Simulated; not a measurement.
Compare A (`C=C(F)C(F)F`) with its isomer B (`F[C@H]1[C@H](F)[C@H]1F`).

Gas-phase electronic energies from the program, PBE0-D4/def2-TZVP geometries. CCSD(T)/CBS adds triple-zeta CCSD(T) − MP2 to the extrapolated MP2 energy (def2 sets, frozen cores). Functionals use def2-TZVPP. B3LYP here is the variant with VWN-RPA as its local correlation; programs differ in this. Each species was taken in one conformer, which may not be the lowest.

Which isomer does CCSD(T)/CBS put lower? Give the gap. (Estimate.)

The program gave: A, by 25.6 kcal/mol.

Give E(B) − E(A) in kcal/mol with B3LYP-D4, LDA (SPW92), B2PLYP, CCSD(T)/def2-SVP, ωB97M-V, B3LYP, BLYP-D4. (An estimate is asked.)

The calculation gave: B3LYP-D4 25.7, LDA (SPW92) 20.5, B2PLYP 25.7, CCSD(T)/def2-SVP 24.9, ωB97M-V 23.5, B3LYP 25.5, BLYP-D4 27.1. None reverses the order clearly.

Does the order hold for the free energy at 298.15 K (harmonic terms from PBE0-D4)? (Best estimate.)

The calculation gave: Yes: G(B) − G(A) = +26.2 kcal/mol, for one conformer each.

Largest T1 diagnostic: 0.012.

From r2SCAN to r2SCAN0 (25 % exact exchange), in def2-TZVPP and without D4, E(B) − E(A) moves by −1.4 kcal/mol. At CCSD(T), def2-SVP lies −0.7 kcal/mol from the extrapolated value and def2-TZVPP +0.1 kcal/mol.

Wall times of runs on species here (9 atoms): BLYP-D4/def2-TZVPP single point (2 runs), 1.6 s each; CCSD(T)/def2-SVP single point (2 runs), 5.5 to 6 s each; wB97M-V/def2-TZVPP single point (2 runs), 7.5 to 8 s each; CCSD(T)/def2-TZVPP single point (2 runs), 2.5 min each. They ran on 4 threads of Arm Neoverse V1. The hosts were shared with other jobs. The program was a development build.
